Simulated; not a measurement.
`C=C/C=C/C` + H₂ → `C=CC=C` + CH₄ at 400 K and 1 bar (hydrogenolysis of a C–C bond).

Program: an electronic-structure code. Geometries: PBE0-D4/def2-TZVP. ΔE: electronic, gas phase. CCSD(T)/CBS is the MP2 limit (def2-TZVPP, def2-QZVPP) plus CCSD(T) − MP2 in def2-TZVPP, frozen cores. This one scheme is used for every species. Each species was taken in one conformer, which may not be the lowest.

```tsv
species	CCSD(T)/CBS energy (Eh)	H − E (kJ/mol)	S (J/(mol·K))
`C=C/C=C/C`	-195.04287	327.4	347.9
H₂	-1.17544	38.0	139.0
`C=CC=C`	-155.77789	247.2	301.3
CH₄	-40.46206	131.3	197.2
```

H − E and S are ideal-gas, rigid-rotor, harmonic terms from PBE0-D4/def2-TZVP, for one conformer and one mirror image of each species. For small species the MP2-based limit differs from directly extrapolated CCSD(T) by up to some mEh (0.8 for H₂); such offsets cancel only in part. 1 Eh = 2625.50 kJ/mol, R = 8.31446 J/(mol·K).

By hand: ΔE, ΔH, ΔS and ΔG.

ΔE = (-155.77789) + (-40.46206) − (-195.04287) − (-1.17544) = -0.02164 Eh = -56.8 kJ/mol. Δ(H − E) = 247.2 + 131.3 − 327.4 − 38.0 = 13.1, so ΔH = -43.7 kJ/mol. ΔS = 301.3 + 197.2 − 347.9 − 139.0 = 11.6 J/(mol·K). ΔG = -43.7 − 400 × (11.6)/1000 = -48.3 kJ/mol.

By hand: the equilibrium constant, and the temperature at which ΔG would vanish if ΔH and ΔS stayed fixed.

log₁₀ K = −ΔG/(RT ln 10) = 6.3. ΔH and −TΔS have one sign here, so there is no such temperature.

The number of gas molecules stays the same, so ΔS is small and ΔH decides. A doubt of 5 kJ/mol in ΔE shifts log₁₀ K by 0.7 here. Other conformers and mirror images would add mixing entropy, several J/(mol·K) or more a flexible species. These are equilibria of isolated gas molecules and say nothing of rates. Largest T1 diagnostic: 0.011 (customary marks: 0.02 for closed shells, 0.045 for open ones).

ΔS is within the doubt of such terms, so its sign, and with it that verdict, could turn.

Wall-clock times of runs on species here (2 to 13 atoms): PBE0-D4/def2-TZVPP single point (4 runs), 0.05 to 2.5 s each; PBE0-D4/def2-TZVP relaxation (4 runs), 0.15 to 23 s each; MP2/def2-QZVPP single point (2 runs), 23 to 26 s each; PBE0-D4/def2-TZVP vibrational analysis (4 runs), 0.15 s to 2.5 min each. They ran on 2 to 4 threads of Arm Neoverse V1 (where recorded). Some hosts were shared, so the times are rough. The program was a development build.
